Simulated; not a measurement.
Wurtzite ZnSe (metastable phase), treated with PBEsol (plane waves, PAW).

Run with plane-wave cutoff 520 eV, 12×12×6 k mesh (along the axes of the cell as run), Fermi–Dirac smearing 0.01 eV, scalar-relativistic PAW data made under PBE.

Energies at three volumes about the minimum:

| V (Å³/atom) | E − E_lowest (meV/atom) |
|---|---|
| 21.915 | 1.88 |
| 22.362 | 0.00 |
| 22.809 | 1.73 |

**Question.** Fit a parabola by hand: where is the minimum, and what is the bulk modulus?

**Answer.** Slopes: (0.00 − 1.88)/(22.362 − 21.915) = -4.206 and (1.73 − 0.00)/(22.809 − 22.362) = 3.870 meV/Å³. Curvature E″ = 2 × (3.870 − (-4.206))/(22.809 − 21.915) = 18.067 meV/Å⁶. From the middle of the first interval, the slope vanishes at V0 = 22.1385 − (-4.206)/18.067 = 22.371 Å³/atom. B = V0 E″ = 22.371 × 18.067 meV/Å³ × 0.1602 GPa per meV/Å³ = 64.8 GPa. The full Birch–Murnaghan fit to all volumes gives V0 = 22.363 Å³/atom and B0 = 64.7 GPa.

Shape and atoms are relaxed at each volume.

Note: the bulk modulus comes from volumes at which shape and atoms were relaxed.

The program is a code for electronic structure.
